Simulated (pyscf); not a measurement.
Routes from HCl (SMILES Cl) + F–Sn(Cl)(Cl)–Cl (SMILES [F][Sn]([Cl])([Cl])[Cl])

Candidate steps break at most two bonds and form at most two. Each was searched with GFN2-xTB (tblite) first. Structures and frequencies: ωB97X-D3(BJ)/def2-SVP in PySCF. Energies: ωB97M-D3(BJ)/def2-TZVP, kcal/mol, from the separated reactants, singlet surface; ΔG‡ with ideal gas, 1 atm, RRHO with modes under 100 cm⁻¹ raised to 100, one conformer, R ln 2 for chiral ones without a mode under 150 cm⁻¹.

| products | type | ΔE‡ | ΔE | ΔG‡ 298 K | ΔG‡ 900 K | ν‡ (cm⁻¹) |
|---|---|---|---|---|---|---|
| Cl–Sn(Cl)(Cl)–Cl + HF | four-centre exchange | 9.3 | -7.4 | 18.9 | 40.1 | 545i |
| F–Cl + Cl–SnH(Cl)–Cl | four-centre exchange | 113.8 | +78.5 | 121.1 | 137.6 | 630i |

Row 1: On the reactant side the descent ends in a complex, 4.3 kcal/mol under the separated species and 10.6 kcal/mol under the saddle at ωB97X-D3(BJ)/def2-TZVP. 

Plain bond fissions and candidates not yet searched are not listed, and one of them may be faster. Each barrier is that of the saddle found; lower ones may exist. A restricted solution here is unstable towards spin polarisation, so biradical character is likely and single-reference numbers are less safe. Elements past Kr carry the def2 core potentials, without spin-orbit coupling.
